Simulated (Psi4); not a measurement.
# C3H2O (propiolaldehyde): MP2/def2-SVP (density fitting, density fitting for correlation, sweep point 4)

What is the vertical singlet–triplet gap of C3H2O (propiolaldehyde) at MP2/def2-SVP (density fitting, density fitting for correlation, sweep point 4)? The job is set up through a Python script.

The results are computed with Psi4 1.11.

**1. The structure to begin with**

C3H2O: 6 atoms, total charge 0, spin state singlet. As SMILES, `C#CC=O`. The shape is that of a PBE0-D4/def2-TZVP optimisation.

Bond lengths: C1–C2 1.202 Å, C2–C3 1.444 Å, C3–O4 1.202 Å, C1–H5 1.066 Å, C3–H6 1.106 Å. Angles: C1–C2–C3 177.4°, C2–C3–O4 123.9°, C2–C1–H5 178.9°, C2–C3–H6 114.4°, O4–C3–H6 121.7°.

**2. The energy at MP2/def2-SVP (density fitting, density fitting for correlation, sweep point 4)**

run.py

```python
import psi4

psi4.set_memory('1600 MB')
psi4.set_num_threads(1)
psi4.core.set_output_file('run.log', False)

m = psi4.geometry("""
0 1
C     -0.362100     1.068300    -1.031800
C     -0.096200     0.205600    -0.238600
C      0.272800    -0.794900     0.734400
O     -0.319100    -1.829900     0.889400
H     -0.613300     1.822400    -1.741500
H      1.160000    -0.535700     1.342000
units angstrom
symmetry c1
""")

psi4.set_options({
    'basis': 'def2-SVP',
    'reference': 'rhf',
    'puream': True,
    'scf_type': 'df',
    'num_frozen_docc': 4,
})

e_tot = psi4.energy("mp2")
print('E =', round(e_tot, 9))
for k, v in sorted(psi4.core.scalar_variables().items()):
    print(f'{k:45s} {v:18.10f}')
```

Command:

```sh
$ python run.py
```

run.log:

```text
[...]
  Running in c1 symmetry.
[...]
  Nuclear repulsion =   89.271270824397206
[...]
  Multiplicity = 1
[...]
  Nalpha       = 14
  Nbeta        = 14
[...]
    Number of basis functions: 66
[...]
   @DF-RHF iter   1:  -189.31194815614185   -9.76960e-01   6.20345e-03 ADIIS/DIIS
[...]
   @DF-RHF iter  13:  -189.39466455706312   -1.89573e-11   7.23324e-09 DIIS
[...]
    Orbital Energies [Eh]
    ---------------------
    Doubly Occupied:
       1A    -20.575417     2A    -11.370023     3A    -11.279247
       4A    -11.263533     5A     -1.402372     6A     -1.061233
       7A     -0.909447     8A     -0.754722     9A     -0.717431
      10A     -0.667375    11A     -0.565669    12A     -0.463429
      13A     -0.434119    14A     -0.427672
[...]
  @DF-RHF Final Energy:  -189.39466455706312
   => Energetics <=
    Nuclear Repulsion Energy =             89.2712708243972060
    One-Electron Energy =                -433.5484916457350550
    Two-Electron Energy =                 154.8825562642747116
    Total Energy =                       -189.3946645570631233
[...]
 Multipole Moments:
 ------------------------------------------------------------------------------------
     Multipole            Electronic (a.u.)      Nuclear  (a.u.)        Total (a.u.)
 ------------------------------------------------------------------------------------
 L = 1.  Multiply by 2.5417464519 to convert [e a0] to [Debye]
 Dipole X            :         -0.2796082            0.7469126            0.4673044
 Dipole Y            :         -0.8349812            1.9709284            1.1359472
 Dipole Z            :          0.2979718           -0.6274852           -0.3295133
 Magnitude           :                                                    1.2717423
[...]
```

Standard output:

```text
E = -189.948613089
CURRENT CORRELATION ENERGY                         -0.5539485320
CURRENT ENERGY                                   -189.9486130890
CURRENT REFERENCE ENERGY                         -189.3946645571
CUSTOM SCS-MP2 CORRELATION ENERGY                  -0.5403753639
CUSTOM SCS-MP2 TOTAL ENERGY                      -189.9350399210
DD SOLVATION ENERGY                                 0.0000000000
HF KINETIC ENERGY                                 188.6379123515
HF POTENTIAL ENERGY                              -378.0325769085
HF TOTAL ENERGY                                  -189.3946645571
HF VIRIAL RATIO                                     2.0040116655
MP2 CORRELATION ENERGY                             -0.5539485320
MP2 DOUBLES ENERGY                                 -0.5539485320
MP2 OPPOSITE-SPIN CORRELATION ENERGY               -0.4104529076
MP2 SAME-SPIN CORRELATION ENERGY                   -0.1434956243
MP2 SINGLES ENERGY                                 -0.0000000000
MP2 TOTAL ENERGY                                 -189.9486130890
NUCLEAR REPULSION ENERGY                           89.2712708244
ONE-ELECTRON ENERGY                              -433.5484916457
PCM POLARIZATION ENERGY                             0.0000000000
PE ENERGY                                           0.0000000000
SCF ITERATION ENERGY                             -189.3946645571
SCF ITERATIONS                                     13.0000000000
SCF TOTAL ENERGY                                 -189.3946645571
SCS-MP2 CORRELATION ENERGY                         -0.5403753639
SCS-MP2 TOTAL ENERGY                             -189.9350399210
TWO-ELECTRON ENERGY                               154.8825562643
```

It took 1.8 s on 1 thread of Intel Xeon Platinum 8488C (Sapphire Rapids), shared host; peak memory 0.2 GiB.

**3. The triplet**

c3h2o.py

```python
import psi4

psi4.set_memory('1600 MB')
psi4.set_num_threads(1)
psi4.set_output_file('psi4.out', False)

mol = psi4.geometry("""
0 3
C     -0.362100     1.068300    -1.031800
C     -0.096200     0.205600    -0.238600
C      0.272800    -0.794900     0.734400
O     -0.319100    -1.829900     0.889400
H     -0.613300     1.822400    -1.741500
H      1.160000    -0.535700     1.342000
units angstrom
symmetry c1
""")

psi4.set_options({
    'reference': 'uhf',
    'puream': True,
    'scf_type': 'df',
    'num_frozen_docc': 4,
    'maxiter': 100,
})

energy_value, wavefunction = psi4.energy("mp2/def2-SVP", return_wfn=True)
print('E =', round(energy_value, 9))
```

Command:

```sh
$ python c3h2o.py
```

psi4.out:

```text
[...]
  Running in c1 symmetry.
[...]
  Nuclear repulsion =   89.271270824397206
[...]
  Multiplicity = 3
[...]
  Nalpha       = 15
  Nbeta        = 13
[...]
    Number of basis functions: 66
[...]
   @DF-UHF iter   1:  -189.16323570999171   -8.28248e-01   5.58877e-03 ADIIS/DIIS
[...]
   @DF-UHF iter  22:  -189.30891533526849   -3.06954e-12   6.31993e-09 DIIS
[...]
   @S^2 Observed:                2.136399894E+00
[...]
    Orbital Energies [Eh]
    ---------------------
    Alpha Occupied:
       1A    -20.679364     2A    -11.316320     3A    -11.250695
       4A    -11.245116     5A     -1.527087     6A     -1.046302
       7A     -0.937091     8A     -0.810867     9A     -0.751108
      10A     -0.723217    11A     -0.709471    12A     -0.572370
      13A     -0.463727    14A     -0.417606    15A     -0.305331
    Alpha Virtual:
      16A      0.177773    17A      0.206991    18A      0.218543
      19A      0.254159    20A      0.358638    21A      0.385304
      22A      0.432296    23A      0.509617    24A      0.627392
      25A      0.673922    26A      0.707006    27A      0.796852
[...]
  @DF-UHF Final Energy:  -189.30891533526849
   => Energetics <=
    Nuclear Repulsion Energy =             89.2712708243972060
    One-Electron Energy =                -433.2517316654277693
    Two-Electron Energy =                 154.6715455057620545
    Total Energy =                       -189.3089153352684946
  UHF NO Occupations:
  HONO-2 :   13  A 1.9555630
  HONO-1 :   14  A 1.0000000
[...]
 Multipole Moments:
 ------------------------------------------------------------------------------------
     Multipole            Electronic (a.u.)      Nuclear  (a.u.)        Total (a.u.)
 ------------------------------------------------------------------------------------
 L = 1.  Multiply by 2.5417464519 to convert [e a0] to [Debye]
 Dipole X            :         -0.4500680            0.7469126            0.2968446
 Dipole Y            :         -1.6900409            1.9709284            0.2808875
 Dipole Z            :          0.7046474           -0.6274852            0.0771623
 Magnitude           :                                                    0.4158948
[...]
```

Standard output:

```text
E = -189.795335392
```

Wall time 2.5 s (1 thread of Intel Xeon Platinum 8488C (Sapphire Rapids), shared host); peak memory 0.2 GiB.

**4. What came out**

Level: MP2/def2-SVP (density fitting, density fitting for correlation, sweep point 4), 4 core orbitals frozen.

```
                                                           quantity          value
                                              singlet: total energy  -189.94861 Eh
                       singlet: HOMO energy (Hartree–Fock orbitals)      -11.64 eV
                       singlet: LUMO energy (Hartree–Fock orbitals)        2.11 eV
                     singlet: HOMO–LUMO gap (Hartree–Fock orbitals)       13.75 eV
               singlet: correlation energy (4 core orbitals frozen)     -553.9 mEh
                                              triplet: total energy  -189.79534 Eh
triplet: HOMO energy (Hartree–Fock orbitals) (highest over α and β)       -8.31 eV
 triplet: LUMO energy (Hartree–Fock orbitals) (lowest over α and β)        1.36 eV
               triplet: correlation energy (4 core orbitals frozen)     -486.4 mEh
                         triplet: ⟨S²⟩ of the reference determinant          2.136
                   vertical energy of the triplet above the singlet       4.171 eV
```

At this shape the triplet lies 4.17 eV (402 kJ/mol) above the singlet. ⟨S²⟩ (triplet) is 2.14 where a pure triplet has 2.00: the reference is spin-contaminated.
